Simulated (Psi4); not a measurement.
# UCAM-B3LYP/cc-pVDZ (sweep point 1) run of SiH3O2 (SMILES [O][SiH2]O)

What is the vertical doublet–quartet gap of SiH3O2 at UCAM-B3LYP/cc-pVDZ (sweep point 1)? 

The results are computed with Psi4 1.11.

**1. The molecule**

The species is SiH3O2 (6 atoms), meant as a doublet with charge 0. As SMILES, `[O][SiH2]O`. Geometry: relaxed at PBE0-D4/def2-TZVP. This is one conformer, not always the lowest.

Bond lengths: O1–Si2 1.647 Å, Si2–O3 1.632 Å, Si2–H4 1.494 Å, Si2–H5 1.479 Å, O3–H6 0.959 Å. Angles: O1–Si2–O3 117.2°, O1–Si2–H4 98.3°, O1–Si2–H5 110.2°, O3–Si2–H4 112.7°, O3–Si2–H5 105.0°, Si2–O3–H6 119.0°, H4–Si2–H5 113.8°.

**2. A single-point energy at UCAM-B3LYP/cc-pVDZ (sweep point 1)**

input.in

```
memory 1.6 GB

molecule geom {
  0 2
  O     -1.671900    -0.490300     0.111200
  Si    -0.205500     0.160400    -0.263400
  O      0.949700     0.110200     0.888500
  H      0.117000    -0.700300    -1.441700
  H     -0.353500     1.594200    -0.594000
  H      1.206400    -0.738300     1.253100
  symmetry c1
}

set globals {
  basis cc-pVDZ
  reference uks
  puream true
  scf_type pk
  dft_radial_points 99
  dft_spherical_points 590
  maxiter 150
}

e, wfn = energy("cam-b3lyp", return_wfn=True)
```

On the command line:

```bash
$ psi4 input.in input.out -n 1
```

input.out, shortened:

```text
[...]
  Running in c1 symmetry.
[...]
  Nuclear repulsion =  110.735256126197982
[...]
  Multiplicity = 2
[...]
  Nalpha       = 17
  Nbeta        = 16
[...]
    Number of basis functions: 61
[...]
   @UKS iter   1:  -441.36256229971730   -4.27480e-01   1.35713e-02 DIIS/ADIIS
[...]
   @UKS iter  16:  -441.68550562646868   -1.99857e-08   4.92732e-07 DIIS
[...]
   @S^2 Observed:                7.539959287E-01
[...]
    Orbital Energies [Eh]
    ---------------------
    Alpha Occupied:
       1A    -66.262162     2A    -19.264118     3A    -19.227237
       4A     -5.406908     5A     -3.767167     6A     -3.765980
       7A     -3.764288     8A     -1.103707     9A     -1.069437
      10A     -0.651505    11A     -0.553284    12A     -0.502268
      13A     -0.477694    14A     -0.456496    15A     -0.415161
      16A     -0.401144    17A     -0.385986
    Alpha Virtual:
      18A      0.077201    19A      0.098761    20A      0.137117
      21A      0.163350    22A      0.167600    23A      0.300558
      24A      0.318741    25A      0.390024    26A      0.415820
[...]
  @UKS Final Energy:  -441.68550562646868
   => Energetics <=
    Nuclear Repulsion Energy =            110.7352561261979815
    One-Electron Energy =                -830.2890180506017259
    Two-Electron Energy =                 307.2417847657430912
    DFT Exchange-Correlation Energy =     -29.3735284678080433
    Empirical Dispersion Energy =           0.0000000000000000
    VV10 Nonlocal Energy =                  0.0000000000000000
    Total Energy =                       -441.6855056264686823
[...]
 Multipole Moments:
 ------------------------------------------------------------------------------------
     Multipole            Electronic (a.u.)      Nuclear  (a.u.)        Total (a.u.)
 ------------------------------------------------------------------------------------
 L = 1.  Multiply by 2.5417464519 to convert [e a0] to [Debye]
 Dipole X            :         -1.0715950            1.6382491            0.5666541
 Dipole Y            :         -0.4817123            0.2123426           -0.2693698
 Dipole Z            :          1.0623175           -1.0882060           -0.0258885
 Magnitude           :                                                    0.6279547
[...]
```

Wall time 61 s (1 thread of Intel Xeon at 2.50GHz (Skylake/Cascade Lake), shared host); peak memory 0.89 GiB.

**3. The quartet at the same level**

job.in

```
memory 1600 mb

molecule geom {
  0 4
  O     -1.671900    -0.490300     0.111200
  Si    -0.205500     0.160400    -0.263400
  O      0.949700     0.110200     0.888500
  H      0.117000    -0.700300    -1.441700
  H     -0.353500     1.594200    -0.594000
  H      1.206400    -0.738300     1.253100
  units angstrom
  symmetry c1
}

set reference uks
set puream true
set scf_type pk
set dft_radial_points 99
set dft_spherical_points 590
set maxiter 150

result, w = energy("cam-b3lyp/cc-pVDZ", return_wfn=True)
```

On the command line:

```bash
$ psi4 job.in job.out -n 1
```

job.out, shortened:

```text
[...]
  Running in c1 symmetry.
[...]
  Nuclear repulsion =  110.735256126197982
[...]
  Multiplicity = 4
[...]
  Nalpha       = 18
  Nbeta        = 15
[...]
    Number of basis functions: 61
[...]
   @UKS iter   1:  -441.18753049151610   -2.52448e-01   1.09555e-02 DIIS/ADIIS
[...]
   @UKS iter  22:  -441.38949905643949   -1.12520e-07   7.09400e-07 DIIS
[...]
   @S^2 Observed:                3.760851824E+00
[...]
    Orbital Energies [Eh]
    ---------------------
    Alpha Occupied:
       1A    -66.272869     2A    -19.365331     3A    -19.231109
       4A     -5.418487     5A     -3.779982     6A     -3.777508
       7A     -3.775475     8A     -1.165289     9A     -1.103022
      10A     -0.673161    11A     -0.595255    12A     -0.573716
      13A     -0.547727    14A     -0.514072    15A     -0.470677
      16A     -0.441623    17A     -0.417818    18A     -0.081379
    Alpha Virtual:
      19A      0.077723    20A      0.098798    21A      0.142239
      22A      0.148655    23A      0.283839    24A      0.290350
      25A      0.371671    26A      0.393916    27A      0.430993
[...]
  @UKS Final Energy:  -441.38949905643949
   => Energetics <=
    Nuclear Repulsion Energy =            110.7352561261979815
    One-Electron Energy =                -829.2088571973372382
    Two-Electron Energy =                 306.3775382210898783
    DFT Exchange-Correlation Energy =     -29.2934362063901617
    Empirical Dispersion Energy =           0.0000000000000000
    VV10 Nonlocal Energy =                  0.0000000000000000
    Total Energy =                       -441.3894990564394902
[...]
 Multipole Moments:
 ------------------------------------------------------------------------------------
     Multipole            Electronic (a.u.)      Nuclear  (a.u.)        Total (a.u.)
 ------------------------------------------------------------------------------------
 L = 1.  Multiply by 2.5417464519 to convert [e a0] to [Debye]
 Dipole X            :         -1.7224674            1.6382491           -0.0842183
 Dipole Y            :         -0.3024710            0.2123426           -0.0901284
 Dipole Z            :          0.4589733           -1.0882060           -0.6292327
 Magnitude           :                                                    0.6412095
[...]
```

Wall time 75 s (1 thread of Intel Xeon at 2.50GHz (Skylake/Cascade Lake), shared host); peak memory 0.89 GiB.

**4. Summary of results**

At UCAM-B3LYP/cc-pVDZ (sweep point 1):

| quantity | value |
| --- | --- |
| doublet: total energy | -441.68551 Eh |
| doublet: dipole moment | 1.60 D |
| doublet: HOMO energy (highest over α and β) | -10.30 eV |
| doublet: LUMO energy (lowest over α and β) | -3.16 eV |
| doublet: ⟨S²⟩ | 0.754 |
| quartet: total energy | -441.38950 Eh |
| quartet: dipole moment | 1.63 D |
| quartet: HOMO energy (highest over α and β) | -2.21 eV |
| quartet: ⟨S²⟩ | 3.761 |
| vertical energy of the quartet above the doublet | 8.055 eV |

What this shows: At this shape the quartet lies 8.05 eV (186 kcal/mol) above the doublet.
